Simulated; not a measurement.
`F[SiH2][SiH3]`. Total charge 0; spin multiplicity 1.

Z-matrix (Å, degrees):
```
Si
Si 1 2.343
F 1 1.607 2 109.8
H 1 1.486 2 111.3 3 -119.2
H 1 1.486 2 111.3 3 119.2
H 2 1.489 1 108.2 3 179.8
H 2 1.487 1 110.7 3 60.5
H 2 1.487 1 110.7 3 -60.8
```

Question: What are the harmonic wavenumbers in cm⁻¹ at PBE0-D4/def2-TZVP (finite differences of forces, unscaled)? (Best estimate.)

Answer: Computed: 100, 163, 352, 411, 513, 612, 737, 838, 852, 906, 932, 940, 953, 2212, 2222, 2224, 2228, 2236.

Question: Is this a minimum?

Answer: Yes, all 18 modes are real.

Question: Give the ideal-gas thermochemistry at 298.15 K and 1 bar (rigid rotor, harmonic oscillator; point group Cs, symmetry number 1).

Answer: Zero-point energy 116.2 kJ/mol; H(298) − E = 133.5 kJ/mol; entropy 311.5 J/(mol·K), of which translation 163.5, rotation 105.3, vibration 42.7; G(298) − E = 40.6 kJ/mol.

Wall times of runs on this molecule (8 atoms): PBE0-D4/def2-TZVP relaxation, 8.5 s; PBE0-D4/def2-TZVP vibrational analysis, 40 s. They ran on 2 threads (processor not recorded). The program was a development build.
